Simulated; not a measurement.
Ideal-gas functions of C3H4F2 (`C=CC(F)F`) at 500 K and 1 bar, from a frequency run at PBE0-D4/def2-TZVP.

Molar mass 78.06 g/mol, point group C1 (symmetry number 1), electronic degeneracy 1, moments of inertia 56.478, 119.807, 161.659 u Å². Harmonic wavenumbers (cm⁻¹, unscaled): 108, 270, 384, 522, 582, 733, 965, 993, 1022, 1027, 1115, 1189, 1314, 1372, 1403, 1451, 1738, 3056, 3170, 3191, 3262.

Use S(trans) = R[1.5 ln M + 2.5 ln T − 1.1517]; rotational temperatures θ = 24.2544 K / I; S(rot) = R[ln(√π/σ · √(T³/θAθBθC)) + 1.5]; for each mode x = 1.438777 ν̃/T, S = R[x/(eˣ − 1) − ln(1 − e⁻ˣ)] and H = RT x/(eˣ − 1); 1 cm⁻¹ = 0.0119627 kJ/mol; R = 8.31446 J/(mol·K).

Q: By hand: the entropy, in J/(mol·K).

A: Translation 173.9. Rotation: θ = 0.4294, 0.2024, 0.15 K, giving 112.8. Vibration, mode by mode: 18.06, 10.62, 7.89, 5.67, 4.94, 3.50, 2.07, 1.94, 1.81, 1.79, 1.47, 1.24, 0.93, 0.81, 0.75, 0.67, 0.34, 0.01, 0.01, 0.01, 0.01, in all 64.5. Electronic 0.0. Sum 351.2 J/(mol·K).

Q: By hand: H − E and G − E in kJ/mol, counted from the electronic energy.

A: Zero-point energy ½ × 28867 × 0.0119627 = 172.7; thermal vibration 18.5; translation, rotation and pV give 4 RT = 16.6. H − E = 207.8 kJ/mol, and G − E = 207.8 − 500 × 351.2/1000 = 32.2 kJ/mol.

Vibration gives 18 % of the entropy, 18.1 J/(mol·K) of it from the mode under 150 cm⁻¹: soft modes count most, and the harmonic formula is weakest for them. The sum counts one conformer and one mirror image; others add a mixing term.

Wall-clock times of runs on this molecule (9 atoms): PBE0-D4/def2-TZVP relaxation, 31 s; PBE0-D4/def2-TZVP vibrational analysis, 1.7 min. They ran on 2 threads (processor not recorded). The program was a development build.
